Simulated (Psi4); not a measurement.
# MP3/aug-cc-pVDZ run of SiH3Cl (SMILES [SiH3]Cl)

Aim: the vertical singlet–triplet gap of SiH3Cl at MP3/aug-cc-pVDZ, from 2 runs. Input form: a Python script.

The calculation is run with Psi4 1.11.

## (1) The system as given

The species is SiH3Cl (5 atoms), meant as a singlet with charge 0. SMILES: `[SiH3]Cl`. Geometry: relaxed at PBE0-D4/def2-TZVP.

Bond lengths: Si1–Cl2 2.054 Å, Si1–H3 1.481 Å, Si1–H4 1.481 Å, Si1–H5 1.481 Å. Angles: Cl2–Si1–H3 108.5°, Cl2–Si1–H4 108.5°, Cl2–Si1–H5 108.5°, H3–Si1–H4 110.4°, H3–Si1–H5 110.4°, H4–Si1–H5 110.4°.

## (2) A single-point energy at MP3/aug-cc-pVDZ

File clh3si.py:

```python
import psi4

psi4.set_memory(1600000000)
psi4.set_num_threads(1)
psi4.core.set_output_file('output.dat', False)

mol = psi4.geometry("""
Si    -0.112000     0.018600    -0.030900
Cl     1.838300    -0.513500     0.329900
H     -0.950900    -0.488300     1.079100
H     -0.534700    -0.585700    -1.314900
H     -0.190800     1.495400    -0.104700
symmetry c1
""")

psi4.set_options({
    'reference': 'rhf',
    'puream': True,
    'e_convergence': 1e-09,
    'd_convergence': 1e-08,
    'scf_type': 'pk',
    'num_frozen_docc': 10,
    'mp_type': 'conv',
})

e_tot, wfn = psi4.energy("mp3/aug-cc-pVDZ", return_wfn=True)
print(f'total energy {e_tot:.8f} hartree = {e_tot * 27.211386:.5f} eV')
```

On the command line:

```bash
$ python clh3si.py
```

output.dat:

```text
=> Loading Basis Set <=

    Name: AUG-CC-PVDZ
    Role: ORBITAL
    Keyword: BASIS

         ---------------------------------------------------------
                                   SCF
                              RHF Reference
                        1 Threads,   1525 MiB Core
         ---------------------------------------------------------

  ==> Geometry <==

    Molecular point group: c1
    Full point group: C1

    Geometry (in Angstrom), charge = 0, multiplicity = 1:

       Center              X                  Y                   Z               Mass
    ------------   -----------------  -----------------  -----------------  -----------------
         SI          -1.013333641684     0.276469180532    -0.187466466514    27.976926534650
         CL           0.936966358316    -0.255630819468     0.173333533486    34.968852682000
         H           -1.852233641684    -0.230430819468     0.922533533486     1.007825032230
         H           -1.436033641684    -0.327830819468    -1.471466466514     1.007825032230
         H           -1.092133641684     1.753269180532    -0.261266466514     1.007825032230

  Running in c1 symmetry.

  Rotational constants: A =      2.82833  B =      0.22178  C =      0.22178 [cm^-1]
  Rotational constants: A =  84791.31665  B =   6648.76102  C =   6648.74167 [MHz]
  Nuclear repulsion =   86.337218216617615

  Charge       = 0
  Multiplicity = 1
  Electrons    = 34
  Nalpha       = 17
  Nbeta        = 17

  ==> Algorithm <==

  SCF Algorithm Type is PK.
  DIIS enabled.
  MOM disabled.
  Fractional occupation disabled.
  Guess Type is SAD.
  Energy threshold   = 1.00e-09
  Density threshold  = 1.00e-08
  Integral threshold = 1.00e-12

  ==> Primary Basis <==

  Basis Set: AUG-CC-PVDZ
    Blend: AUG-CC-PVDZ
    Number of shells: 37
    Number of basis functions: 81
    Number of Cartesian functions: 85
    Spherical Harmonics?: true
    Max angular momentum: 2

  ==> Integral Setup <==

  Using in-core PK algorithm.
   Calculation information:
      Number of atoms:                   5
      Number of AO shells:              37
      Number of primitives:            127
      Number of atomic orbitals:        85
      Number of basis functions:        81

      Integral cutoff                 1.00e-12
      Number of threads:                 1

  Performing in-core PK
  Using 11032362 doubles for integral storage.
  We computed 247409 shell quartets total.
  Whereas there are 247456 unique shell quartets.

  ==> DiskJK: Disk-Based J/K Matrices <==

    J tasked:                  Yes
    K tasked:                  Yes
    wK tasked:                  No
    Memory [MiB]:             1144
    Schwarz Cutoff:          1E-12

  Minimum eigenvalue in the overlap matrix is 4.1179398649E-04.
  Reciprocal condition number of the overlap matrix is 5.4572590525E-05.
    Using symmetric orthogonalization.

  ==> Pre-Iterations <==

  SCF Guess: Superposition of Atomic Densities via on-the-fly atomic UHF (no occupation information).

   -------------------------
    Irrep   Nso     Nmo
   -------------------------
     A         81      81
   -------------------------
    Total      81      81
   -------------------------

  ==> Iterations <==

                        Total Energy        Delta E     RMS |[F,P]|

   @RHF iter SAD:  -749.82538432007209   -7.49825e+02   0.00000e+00
   @RHF iter   1:  -750.20261462604901   -3.77230e-01   1.72363e-03 DIIS/ADIIS
   @RHF iter   2:  -750.22310266000670   -2.04880e-02   5.40156e-04 DIIS/ADIIS
   @RHF iter   3:  -750.22522545994684   -2.12280e-03   1.95385e-04 DIIS/ADIIS
   @RHF iter   4:  -750.22553467812065   -3.09218e-04   2.37871e-05 DIIS
   @RHF iter   5:  -750.22554048413554   -5.80601e-06   5.74918e-06 DIIS
   @RHF iter   6:  -750.22554074422442   -2.60089e-07   1.27357e-06 DIIS
   @RHF iter   7:  -750.22554075633718   -1.21128e-08   2.57784e-07 DIIS
   @RHF iter   8:  -750.22554075701703   -6.79847e-10   5.67754e-08 DIIS
   @RHF iter   9:  -750.22554075705727   -4.02451e-11   1.01446e-08 DIIS
   @RHF iter  10:  -750.22554075705989   -2.61480e-12   1.43834e-09 DIIS
  Energy and wave function converged.

  ==> Post-Iterations <==

    Orbital Energies [Eh]
    ---------------------

    Doubly Occupied:

       1A   -104.828706     2A    -68.836850     3A    -10.557329
       4A     -8.024599     5A     -8.021953     6A     -8.021953
       7A     -6.180548     8A     -4.287705     9A     -4.286098
      10A     -4.286098    11A     -1.101954    12A     -0.734930
      13A     -0.530749    14A     -0.530744    15A     -0.530732
      16A     -0.451425    17A     -0.451418

    Virtual:

      18A      0.038368    19A      0.050057    20A      0.059287
      21A      0.059287    22A      0.088145    23A      0.088146
      24A      0.117634    25A      0.152034    26A      0.160208
      27A      0.160210    28A      0.162769    29A      0.191764
      30A      0.191773    31A      0.239999    32A      0.240003
      33A      0.248019    34A      0.305442    35A      0.345692
      36A      0.345697    37A      0.362599    38A      0.362602
      39A      0.370283    40A      0.432554    41A      0.440713
      42A      0.479840    43A      0.479846    44A      0.529408
      45A      0.529412    46A      0.564113    47A      0.564115
      48A      0.575890    49A      0.592560    50A      0.602396
      51A      0.602400    52A      0.686421    53A      0.705725
      54A      0.705728    55A      0.825090    56A      0.829883
      57A      0.829889    58A      0.970882    59A      0.970891
      60A      0.972560    61A      1.066532    62A      1.066538
      63A      1.110417    64A      1.221122    65A      1.346219
      66A      1.346246    67A      1.458576    68A      1.458581
      69A      1.518611    70A      1.529164    71A      1.529166
      72A      1.730795    73A      1.773215    74A      1.883094
      75A      1.883102    76A      1.985344    77A      2.093202
      78A      2.093220    79A      2.157278    80A      2.311465
      81A      2.311499

    Final Occupation by Irrep:
              A
    DOCC [    17 ]
    NA   [    17 ]
    NB   [    17 ]

  @RHF Final Energy:  -750.22554075705989

   => Energetics <=

    Nuclear Repulsion Energy =             86.3372182166176145
    One-Electron Energy =               -1209.7979366342722187
    Two-Electron Energy =                 373.2351776605946725
    Total Energy =                       -750.2255407570598891

Computation Completed

Properties will be evaluated at   0.000000,   0.000000,   0.000000 [a0]

Properties computed using the SCF density matrix

 Multipole Moments:

 ------------------------------------------------------------------------------------
     Multipole            Electronic (a.u.)      Nuclear  (a.u.)        Total (a.u.)
 ------------------------------------------------------------------------------------

 L = 1.  Multiply by 2.5417464519 to convert [e a0] to [Debye]
 Dipole X            :          4.4078693           -4.9863142           -0.5784449
 Dipole Y            :         -1.2024612            1.3603234            0.1578621
 Dipole Z            :          0.8152083           -0.9222995           -0.1070912
 Magnitude           :                                                    0.6090874

 ------------------------------------------------------------------------------------

	total time  =          8 seconds =       0.13 minutes
 MINTS: Wrapper to libmints.

   Calculation information:
      Number of threads:                 1
      Number of atoms:                   5
      Number of AO shells:              37
      Number of SO shells:              37
      Number of primitives:            127
      Number of atomic orbitals:        85
      Number of basis functions:        81

      Number of irreps:                  1
      Integral cutoff                 1.00e-12
      Number of functions per irrep: [  81 ]

 OEINTS: Overlap, kinetic, potential, dipole, and quadrupole integrals
         stored in file 35.

      Computing two-electron integrals...done
      Computed 5386426 non-zero two-electron integrals.
        Stored in file 33.

  Module OCC Options:
  ----------------------------------------------------------------------------
  ACTIVE                        => (empty)
  BASIS_RELATIVISTIC            => (empty)
  BENCH                         => (empty)
  CACHELEVEL                    => (empty)
  CCL_ENERGY                    => (empty)
  CC_MAXITER                    => (empty)
  CC_TYPE                       => (empty)
  CEPA_OS_SCALE                 => (empty)
  CEPA_SOS_SCALE                => (empty)
  CEPA_SS_SCALE                 => (empty)
  CEPA_TYPE                     => (empty)
  CI_TYPE                       => (empty)
  CUBEPROP_BASIS_FUNCTIONS      => (empty)
  CUBEPROP_FILEPATH             => (empty)
  CUBEPROP_ISOCONTOUR_THRESHOLD => (empty)
  CUBEPROP_ORBITALS             => (empty)
  CUBEPROP_TASKS                => (empty)
  CUBIC_BASIS_TOLERANCE         => (empty)
  CUBIC_BLOCK_MAX_POINTS        => (empty)
  CUBIC_GRID_OVERAGE            => (empty)
  CUBIC_GRID_SPACING            => (empty)
  CUTOFF                        => (empty)
  DDX                           => (empty)
  DEBUG                         => (empty)
  DERTYPE                       => (empty)
  DF_BASIS_CC                   => (empty)
  DIE_IF_NOT_CONVERGED          => (empty)
  DIIS_MAX_VECS                 => (empty)
  DIIS_MIN_VECS                 => (empty)
  DKH_ORDER                     => (empty)
  DOCC                          => (empty)
  DO_DIIS                       => (empty)
  DO_LEVEL_SHIFT                => (empty)
  DO_SCS                        => (empty)
  DO_SOS                        => (empty)
  E3_SCALE                      => (empty)
  EA_POLES                      => (empty)
  EKT_EA                        => (empty)
  EKT_IP                        => (empty)
  EP_EA_POLES                   => (empty)
  EP_IP_POLES                   => (empty)
  EP_MAXITER                    => (empty)
  EXTERNAL_POTENTIAL_SYMMETRY   => (empty)
  E_CONVERGENCE                 => 1e-09           !
  FREEZE_CORE                   => (empty)
  FREEZE_CORE_POLICY            => (empty)
  FROZEN_DOCC                   => (empty)
  FROZEN_UOCC                   => (empty)
  INTEGRAL_PACKAGE              => (empty)
  IP_POLES                      => (empty)
  LEVEL_SHIFT                   => (empty)
  LITERAL_CFOUR                 => (empty)
  LS_THC_BASIS_TOLERANCE        => (empty)
  LS_THC_DF                     => (empty)
  LS_THC_PRUNING_SCHEME         => (empty)
  LS_THC_RADIAL_POINTS          => (empty)
  LS_THC_SPHERICAL_POINTS       => (empty)
  LS_THC_S_EPSILON              => (empty)
  LS_THC_WEIGHTS_TOLERANCE      => (empty)
  MAT_NUM_COLUMN_PRINT          => (empty)
  MAX_MOGRAD_CONVERGENCE        => (empty)
  MAX_RADIAL_MOMENT             => (empty)
  MBIS_D_CONVERGENCE            => (empty)
  MBIS_MAXITER                  => (empty)
  MBIS_PRUNING_SCHEME           => (empty)
  MBIS_RADIAL_POINTS            => (empty)
  MBIS_SPHERICAL_POINTS         => (empty)
  MOGRAD_DAMPING                => (empty)
  MOLDEN_WITH_VIRTUAL           => (empty)
  MO_MAXITER                    => (empty)
  MO_READ                       => (empty)
  MO_STEP_MAX                   => (empty)
  MO_WRITE                      => (empty)
  MP2_OS_SCALE                  => (empty)
  MP2_SOS_SCALE                 => (empty)
  MP2_SOS_SCALE2                => (empty)
  MP2_SS_SCALE                  => (empty)
  MP2_TYPE                      => (empty)
  MP_TYPE                       => CONV            !
  NAT_ORBS                      => (empty)
  NUM_FROZEN_DOCC               => 10              !
  NUM_FROZEN_UOCC               => (empty)
  NUM_GPUS                      => (empty)
  OCC_ORBS_PRINT                => (empty)
  OEPROP                        => (empty)
  OPT_METHOD                    => (empty)
  ORBITAL_OPTIMIZER_PACKAGE     => (empty)
  ORB_OPT                       => FALSE           !
  ORB_RESP_SOLVER               => (empty)
  ORTH_TYPE                     => (empty)
  OS_SCALE                      => (empty)
  PARENT_SYMMETRY               => (empty)
  PCG_BETA_TYPE                 => (empty)
  PCG_CONVERGENCE               => (empty)
  PCG_MAXITER                   => (empty)
  PCM                           => (empty)
  PE                            => (empty)
  PRINT                         => (empty)
  PRINT_NOONS                   => (empty)
  PROPERTIES                    => (empty)
  PROPERTIES_ORIGIN             => (empty)
  PUREAM                        => TRUE            !
  QC_MODULE                     => (empty)
  RAS1                          => (empty)
  RAS2                          => (empty)
  RAS3                          => (empty)
  RAS4                          => (empty)
  RELATIVISTIC                  => (empty)
  RELAXED                       => (empty)
  REMP_A                        => (empty)
  RESTRICTED_DOCC               => (empty)
  RESTRICTED_UOCC               => (empty)
  RMS_MOGRAD_CONVERGENCE        => (empty)
  R_CONVERGENCE                 => (empty)
  SCF_TYPE                      => PK              !
  SCREENING                     => (empty)
  SCS_TYPE                      => (empty)
  SOCC                          => (empty)
  SOS_TYPE                      => (empty)
  SPIN_SCALE_TYPE               => NONE            !
  SS_SCALE                      => (empty)
  SYMMETRIZE                    => (empty)
  TPDM_ABCD_TYPE                => (empty)
  WFN                           => (empty)
  WFN_TYPE                      => OMP3            !
  WRITER_FILE_LABEL             => (empty)
  ZORA_BASIS_TOLERANCE          => (empty)
  ZORA_NR_DEBUG                 => (empty)
  ZORA_PRUNING_SCHEME           => (empty)
  ZORA_RADIAL_POINTS            => (empty)
  ZORA_SPHERICAL_POINTS         => (empty)

 ==============================================================================
 ==============================================================================
 ==============================================================================

                             MP3

 ==============================================================================
 ==============================================================================
 ==============================================================================

	MO spaces per irreps...

	IRREP   FC    OCC   VIR  FV
	==============================
	   A    10     7    64    0
	==============================

	Computing MP2 energy using SCF MOs (Canonical MP2)...
	==============================================================================
	Nuclear Repulsion Energy (a.u.)    :    86.33721821661761
	SCF Energy (a.u.)                  :  -750.22554075705989
	REF Energy (a.u.)                  :  -750.22554075705989
	Alpha-Alpha Contribution (a.u.)    :    -0.02750356874934
	Alpha-Beta Contribution (a.u.)     :    -0.20149012274375
	Beta-Beta Contribution (a.u.)      :    -0.02750356874934
	Scaled_SS Correlation Energy (a.u.):    -0.01833571249956
	Scaled_OS Correlation Energy (a.u.):    -0.24178814729250
	SCS-MP2 Total Energy (a.u.)        :  -750.48566461685186
	SOS-MP2 Total Energy (a.u.)        :  -750.48747791662674
	SCSN-MP2 Total Energy (a.u.)       :  -750.32235331905758
	SCS-MP2-VDW Total Energy (a.u.)    :  -750.51095168292125
	SOS-PI-MP2 Total Energy (a.u.)     :  -750.50762692890112
	MP2 Correlation Energy (a.u.)      :    -0.25649726024243
	MP2 Total Energy (a.u.)            :  -750.48203801730233
	==============================================================================

	Computing MP3 energy using SCF MOs (Canonical MP3)...
	==============================================================================
	Nuclear Repulsion Energy (a.u.)    :    86.33721821661761
	SCF Energy (a.u.)                  :  -750.22554075705989
	REF Energy (a.u.)                  :  -750.22554075705989
	Alpha-Alpha Contribution (a.u.)    :    -0.02792036453497
	Alpha-Beta Contribution (a.u.)     :    -0.23233803393582
	Beta-Beta Contribution (a.u.)      :    -0.02792036453497
	MP2.5 Correlation Energy (a.u.)    :    -0.27233801162407
	MP2.5 Total Energy (a.u.)          :  -750.49787876868390
	SCS-MP3 Total Energy (a.u.)        :  -750.49358499254265
	3rd Order Energy (a.u.)            :    -0.03168150276326
	MP3 Correlation Energy (a.u.)      :    -0.28817876300575
	MP3 Total Energy (a.u.)            :  -750.51371952006559
	==============================================================================

	total time  =          3 seconds =       0.05 minutes
```

On the terminal:

```text
total energy -750.51371952 hartree = -20422.51852 eV
```

Run time: 19 s. Hardware: 1 thread of Intel Xeon Platinum 8259CL at 2.50GHz (Skylake/Cascade Lake), shared host; peak memory 0.53 GiB.

[end of part 1 of 2]
